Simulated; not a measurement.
Born–Oppenheimer molecular dynamics of BFH3N (6 atoms, charge 0, multiplicity 1). It starts at the highest image of a converged band. Of that band: Neighbouring images differ by up to 2.5 eV, so the band resolves the path poorly. A vibrational analysis at the climbing image gives one clearly imaginary mode, 802i cm⁻¹: a first-order saddle point.

The calculation used RKS CAM-B3LYP-D4/def2-SVP.

```
ensemble                      : NVE (velocity Verlet)
time step                     : 0.5 fs
steps asked                   : 200
starting velocities drawn for : 100 K
seed                          : 3609
```

First frame:

```xyz
6
Properties=species:S:1:pos:R:3
B 0.160 0.305 -0.613
F 0.551 -0.368 1.174
H 1.156 0.112 0.415
N -1.166 0.052 -0.796
H -1.726 -0.400 -0.078
H -1.655 0.300 -1.649
```

**Question.** What does the run give?

**Answer.** All steps were run.

| Item | Value |
| --- | --- |
| steps done | 200 |
| time covered | 100 fs |
| mean temperature over the second half | 196 K |
| spread of the potential energy over the second half | 7.4 meV per atom |
| mean potential energy of the second half above the start | -8.2 meV per atom |

The conserved energy stayed within 0.084 meV per atom of its start (net change 0.042 meV per atom), so the integration is sound. The kinetic energy rose, since the run started high on the potential surface and went downhill. It ends in pieces (BH2N + FH), so much of that is their flight and rotation, not heat. A run of 0.1 ps of so small a system gives no equilibrium averages. The orbitals stay closed-shell, which can raise the energy where a bond breaks towards radicals; this wasn't checked here.

**Question.** What happens to the structure?

**Answer.** Between its relaxed ends the band would form F2–H3 and break B1–F2, B1–H3. These pairs go: F2–H3 1.08 → 0.93 Å, B1–F2 1.95 → 3.06 Å, B1–H3 1.44 → 2.45 Å. In the last frame they stand as after the step (other bonds may differ from the relaxed reactants and products). It ends as BH2N + FH. Pairs count as bonded within 1.25 times the sum of covalent radii (0.12 Å more for H–H). Another seed would give other details.

**Question.** How do temperature and energy run in time?

**Answer.** 
| time (fs) | T (K) | potential energy less start (eV) | conserved less start (meV/atom) |
| --- | --- | --- | --- |
| 0 | 100 | 0.000 | 0.00 |
| 3 | 71 | 0.015 | 0.05 |
| 6 | 45 | 0.029 | 0.07 |
| 9 | 57 | 0.022 | 0.01 |
| 12 | 33 | 0.035 | 0.07 |
| 15 | 45 | 0.029 | 0.06 |
| 18 | 73 | 0.014 | 0.01 |
| 21 | 60 | 0.021 | 0.07 |
| 24 | 82 | 0.010 | 0.05 |
| 27 | 117 | -0.009 | 0.02 |
| 30 | 131 | -0.016 | 0.07 |
| 33 | 186 | -0.044 | 0.04 |
| 36 | 237 | -0.071 | 0.02 |
| 39 | 253 | -0.079 | 0.07 |
| 42 | 281 | -0.093 | 0.04 |
| 45 | 289 | -0.098 | 0.04 |
| 48 | 287 | -0.097 | 0.07 |
| 51 | 309 | -0.108 | 0.03 |
| 54 | 308 | -0.108 | 0.04 |
| 57 | 308 | -0.107 | 0.06 |
| 60 | 313 | -0.110 | 0.03 |
| 63 | 288 | -0.097 | 0.05 |
| 66 | 263 | -0.084 | 0.05 |
| 69 | 235 | -0.069 | 0.04 |
| 72 | 201 | -0.052 | 0.05 |
| 75 | 180 | -0.041 | 0.05 |
| 78 | 159 | -0.030 | 0.05 |
| 81 | 148 | -0.025 | 0.04 |
| 84 | 133 | -0.017 | 0.05 |
| 87 | 123 | -0.011 | 0.05 |
| 90 | 119 | -0.010 | 0.03 |
| 93 | 92 | 0.004 | 0.06 |
| 96 | 75 | 0.013 | 0.06 |
| 99 | 76 | 0.013 | 0.02 |

The run took 2.4 min on 1 thread of Intel(R) Xeon(R) 6975P-C (Granite Rapids), on a shared host, peak memory 0.12 GiB.
